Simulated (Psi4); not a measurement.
**HOF (hypofluorous acid) at M06-2X/cc-pVTZ (sweep point 5)**

What is the vertical ionisation energy of HOF (hypofluorous acid) at M06-2X/cc-pVTZ (sweep point 5)? 

The results are computed with Psi4 1.11.

4 further runs of the same task are left out: 4 set aside as unsound or not needed.

## Step 1: The system as given

The species is HOF (3 atoms), meant as a singlet with charge 0. SMILES: `OF`. The shape is that of a PBE0-D4/def2-TZVP optimisation.

Bond lengths: O1–F2 1.406 Å, O1–H3 0.969 Å. Angles: F2–O1–H3 99.1°.

## Step 2: A single-point energy at M06-2X/cc-pVTZ (sweep point 5)

calc.py

```python
import psi4

psi4.set_memory('1600 MB')
psi4.set_num_threads(1)
psi4.set_output_file('run.log', False)

mol = psi4.geometry("""
0 1
O      0.430590    -0.210340     0.216330
F     -0.221910     1.014620    -0.010980
H     -0.208690    -0.804280    -0.205350
units angstrom
symmetry c1
""")

psi4.set_options({
    'basis': 'cc-pVTZ',
    'reference': 'rks',
    'puream': True,
    'scf_type': 'pk',
    'dft_radial_points': 99,
    'dft_spherical_points': 590,
    'd_convergence': 1e-06,
    'e_convergence': 1e-06,
})

E = psi4.energy("m06-2x", molecule=mol)
print(f'm06-2x energy: {E:.10f} Eh')
```

On the command line:

```sh
$ python calc.py
```

run.log:

```text
[...]
  Running in c1 symmetry.
[...]
  Nuclear repulsion =   34.062701107921029
[...]
  Multiplicity = 1
[...]
  Nalpha       = 9
  Nbeta        = 9
[...]
    Number of basis functions: 74
[...]
   @RKS iter   1:  -175.51001745393273   -4.56327e-01   4.12474e-03 DIIS/ADIIS
[...]
   @RKS iter   8:  -175.54015547388488   -1.97706e-08   5.86965e-07 DIIS
[...]
    Orbital Energies [Eh]
    ---------------------
    Doubly Occupied:
       1A    -25.287976     2A    -19.735986     3A     -1.407686
       4A     -1.100082     5A     -0.659022     6A     -0.593376
       7A     -0.585637     8A     -0.479449     9A     -0.411846
[...]
  @RKS Final Energy:  -175.54015547388488
   => Energetics <=
    Nuclear Repulsion Energy =             34.0627011079210291
    One-Electron Energy =                -311.0358320330630590
    Two-Electron Energy =                 110.6930436417042358
    DFT Exchange-Correlation Energy =      -9.2600681904471340
    Empirical Dispersion Energy =           0.0000000000000000
    VV10 Nonlocal Energy =                  0.0000000000000000
    Total Energy =                       -175.5401554738849086
[...]
 Multipole Moments:
 ------------------------------------------------------------------------------------
     Multipole            Electronic (a.u.)      Nuclear  (a.u.)        Total (a.u.)
 ------------------------------------------------------------------------------------
 L = 1.  Multiply by 2.5417464519 to convert [e a0] to [Debye]
 Dipole X            :         -0.3582829           -0.0741923           -0.4324752
 Dipole Y            :          1.0667655           -1.7197104           -0.6529448
 Dipole Z            :         -0.0000000            0.0000000           -0.0000000
 Magnitude           :                                                    0.7831805
[...]
```

Standard output:

```text
m06-2x energy: -175.5401554739 Eh
```

It took 10 s on 1 thread of Intel Xeon at 2.70GHz, shared host; peak memory 1.1 GiB.

## Step 3: The doublet cation, same level

run.py

```python
import psi4

psi4.set_memory('1600 MB')
psi4.set_num_threads(1)
psi4.core.set_output_file('fho.out', False)

mol = psi4.geometry("""
1 2
O      0.430590    -0.210340     0.216330
F     -0.221910     1.014620    -0.010980
H     -0.208690    -0.804280    -0.205350
units angstrom
symmetry c1
""")

psi4.set_options({
    'basis': 'cc-pVTZ',
    'reference': 'uks',
    'puream': True,
    'scf_type': 'pk',
    'dft_radial_points': 99,
    'dft_spherical_points': 590,
    'd_convergence': 1e-06,
    'e_convergence': 1e-06,
    'maxiter': 100,
})

result, w = psi4.energy('m06-2x', molecule=mol, return_wfn=True)
print(f'total energy {result:.8f} hartree = {result * 27.211386:.5f} eV')
```

On the command line:

```sh
$ python run.py
```

fho.out:

```text
[...]
  Running in c1 symmetry.
[...]
  Nuclear repulsion =   34.062701107921029
[...]
  Multiplicity = 2
[...]
  Nalpha       = 9
  Nbeta        = 8
[...]
    Number of basis functions: 74
[...]
   @UKS iter   1:  -175.00401287190522    4.96772e-02   4.99318e-03 ADIIS/DIIS
[...]
   @UKS iter  11:  -175.05712204571702   -1.93206e-08   6.20395e-07 DIIS
[...]
   @S^2 Observed:                7.566847766E-01
[...]
    Orbital Energies [Eh]
    ---------------------
    Alpha Occupied:
       1A    -25.752373     2A    -20.270959     3A     -1.856452
       4A     -1.573265     5A     -1.101159     6A     -1.053888
       7A     -1.032148     8A     -0.912516     9A     -0.909061
    Alpha Virtual:
      10A     -0.407451    11A     -0.231069    12A      0.086110
      13A      0.236482    14A      0.236945    15A      0.237747
      16A      0.356398    17A      0.399251    18A      0.496164
      19A      0.499444    20A      0.576788    21A      0.641747
      22A      0.909180    23A      0.994123    24A      1.133097
      25A      1.249106    26A      1.356596    27A      1.481131
[...]
  @UKS Final Energy:  -175.05712204571702
   => Energetics <=
    Nuclear Repulsion Energy =             34.0627011079210291
    One-Electron Energy =                -303.0785735034853587
    Two-Electron Energy =                 102.9847857032678462
    DFT Exchange-Correlation Energy =      -9.0260353534205429
    Empirical Dispersion Energy =           0.0000000000000000
    VV10 Nonlocal Energy =                  0.0000000000000000
    Total Energy =                       -175.0571220457170227
[...]
 Multipole Moments:
 ------------------------------------------------------------------------------------
     Multipole            Electronic (a.u.)      Nuclear  (a.u.)        Total (a.u.)
 ------------------------------------------------------------------------------------
 L = 1.  Multiply by 2.5417464519 to convert [e a0] to [Debye]
 Dipole X            :         -0.2259831           -0.0741923           -0.3001753
 Dipole Y            :          0.5125508           -1.7197104           -1.2071595
 Dipole Z            :         -0.0000000            0.0000000           -0.0000000
 Magnitude           :                                                    1.2439210
[...]
```

Standard output:

```text
total energy -175.05712205 hartree = -4763.54692 eV
```

Wall time 17 s (1 thread of Intel Xeon at 2.70GHz, shared host); peak memory 1.1 GiB.

## Step 4: What came out

At M06-2X/cc-pVTZ (sweep point 5):

| quantity | value |
| --- | --- |
| singlet HOF: total energy | -175.54016 Eh |
| singlet HOF: dipole moment | 1.99 D |
| singlet HOF: HOMO energy | -11.21 eV |
| singlet HOF: LUMO energy | 0.73 eV |
| singlet HOF: HOMO–LUMO gap | 11.94 eV |
| doublet cation: total energy | -175.05712 Eh |
| doublet cation: HOMO energy (highest over α and β) | -24.34 eV |
| doublet cation: LUMO energy (lowest over α and β) | -15.22 eV |
| doublet cation: ⟨S²⟩ | 0.757 |
| vertical ionisation energy (to the doublet cation) | 13.144 eV |

The vertical ionisation energy comes to 13.14 eV (1268 kJ/mol). The negative HOMO energy of the first species, 11.21 eV, lies 1.94 eV below that difference.
